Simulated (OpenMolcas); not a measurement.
# CH3S2 (methyldithio radical): UHF/jul-cc-pV(D+d)Z (Cholesky decomposition, electric field -0.01 a.u., field axis z)

Aim: the energy change on altering one bond length of CH3S2 (methyldithio radical) at UHF/jul-cc-pV(D+d)Z (Cholesky decomposition, electric field -0.01 a.u., field axis z), from 2 runs. 

The results are computed with OpenMolcas 26.06.

4 further runs of the same task are left out: 1 that didn't finish, 3 set aside as unsound or not needed.

### Step 1. The system as given

The species is CH3S2 (6 atoms), meant as a doublet with charge 0. SMILES: `CS[S]`. The shape is that of a PBE0-D4/def2-TZVP optimisation.

Bond lengths: C1–S2 1.804 Å, S2–S3 1.944 Å, C1–H4 1.092 Å, C1–H5 1.089 Å, C1–H6 1.089 Å. Angles: C1–S2–S3 106.2°, S2–C1–H4 107.3°, S2–C1–H5 109.6°, S2–C1–H6 109.6°, H4–C1–H5 110.1°, H4–C1–H6 110.1°, H5–C1–H6 110.1°.

### Step 2. A single-point energy at UHF/jul-cc-pV(D+d)Z (Cholesky decomposition, electric field -0.01 a.u., field axis z)

Input file mol.input:

```
&GATEWAY
 BasLib
 $CurrDir
 Coord
 6
 angstrom
 C       -0.338500       0.445000      -0.186900
 S        0.027700      -0.841400       1.023300
 S        1.608000      -1.765400       0.369700
 H       -1.223700       0.978400       0.164800
 H        0.505800       1.129500      -0.260400
 H       -0.537100      -0.010200      -1.156500
 Basis
 jul-cc-pVDpdZ
 Group
 NoSym

&SEWARD
 Low

&FFPT
 Dipole
 Z 0.01

&SCF
 UHF
 Spin
 2
 PrOrbitals
 1
```

The basis set jul-cc-pV(D+d)Z is read from a file made from the Basis Set Exchange's data (not shown).

Started as:

```console
$ export MOLCAS_MEM=1860
$ pymolcas mol.input > mol.log
```

Output:

```text
--- Start Module: gateway ---
[...]
--- Stop Module: gateway /rc=_RC_ALL_IS_WELL_ ---
[...]
      Basis functions          102
[...]
--- Start Module: ffpt ---
[...]
--- Stop Module: ffpt /rc=_RC_ALL_IS_WELL_ ---
--- Start Module: scf ---
[...]
       Convergence after  16 Iterations
[...]
::    Total SCF energy                               -834.6907176938
[...]
      Total spin, S                                     0.5113016458
[...]
      Dipole Moment (debye):
      Origin of the operator (angstrom)=    0.5948   -0.9610    0.5196
                   X= -1.1135E+00               Y=  1.8510E+00               Z= -2.0748E+00           Total=  2.9952E+00
      Quadrupole Moment (debye*angstrom):
[...]
--- Stop Module: scf /rc=_RC_ALL_IS_WELL_ ---
[...]
```

Run time: 6.3 s. Hardware: 1 thread of Arm Neoverse V2, shared host; peak memory 0.24 GiB.

### Step 3. The distorted shape

Input file mol.inp:

```
* CH3S2 Hartree-Fock
>>> EXPORT MOLCAS_PRINT=2

&GATEWAY
  BASLIB=$CurrDir
  COORD
  6
  angstrom
  C       -0.549540       0.273904      -0.168528
  S       -0.183340      -1.012496       1.041672
  S        1.396960      -1.936496       0.388072
  H       -1.434740       0.807304       0.183172
  H        0.505800       1.129500      -0.260400
  H       -0.748140      -0.181296      -1.138128
  BASIS=jul-cc-pVDpdZ
  GROUP=NoSym

&SEWARD
  LOW

&FFPT
  DIPOLE
  Z 0.01

&SCF
  UHF
  SPIN=2
  PRORBITALS=1
```

The basis set jul-cc-pV(D+d)Z is read from a file made from the Basis Set Exchange's data (not shown).

Started as:

```console
$ export MOLCAS_MEM=1860
$ pymolcas mol.inp > mol.log
```

Output:

```text
--- Start Module: gateway ---
[...]
--- Stop Module: gateway /rc=_RC_ALL_IS_WELL_ ---
[...]
      Basis functions          102
[...]
--- Start Module: ffpt ---
[...]
--- Stop Module: ffpt /rc=_RC_ALL_IS_WELL_ ---
--- Start Module: scf ---
[...]
       Convergence after  20 Iterations
[...]
::    Total SCF energy                               -834.6587516827
[...]
      Total spin, S                                     0.5113722295
[...]
      Total electronic charge=   41.000000
      Total            charge=   -0.000000
[...]
      Dipole Moment (debye):
      Origin of the operator (angstrom)=    0.3865   -1.1299    0.5377
                   X= -1.1488E+00               Y=  1.6970E+00               Z= -2.0300E+00           Total=  2.8845E+00
      Quadrupole Moment (debye*angstrom):
[...]
--- Stop Module: scf /rc=_RC_ALL_IS_WELL_ ---
[...]
```

Run time: 6.9 s. Hardware: 1 thread of Arm Neoverse V2, shared host; peak memory 0.24 GiB.

### Step 4. Outcome

Level: UHF/jul-cc-pV(D+d)Z (Cholesky decomposition, electric field -0.01 a.u., field axis z).

| quantity | value |
| --- | --- |
| first shape: total energy | -834.69072 Eh |
| first shape: dipole moment | 3.00 D |
| first shape: ⟨S²⟩ | 0.773 |
| distorted shape: total energy | -834.65875 Eh |
| distorted shape: dipole moment | 2.88 D |
| distorted shape: ⟨S²⟩ | 0.773 |
| energy change with the C1–H5 bond stretched from 1.089 to 1.362 Å | 0.870 eV |

In words: With the C1–H5 bond stretched from 1.089 to 1.362 Å the energy rises by 0.87 eV (83.9 kJ/mol). The first shape isn't relaxed at this level, so the change isn't measured from a minimum. Mulliken charges (first shape) run from -0.32 on C1 to +0.11 on H6. Mulliken charges (distorted shape) run from -0.47 on C1 to +0.19 on H5; they depend strongly on the basis.
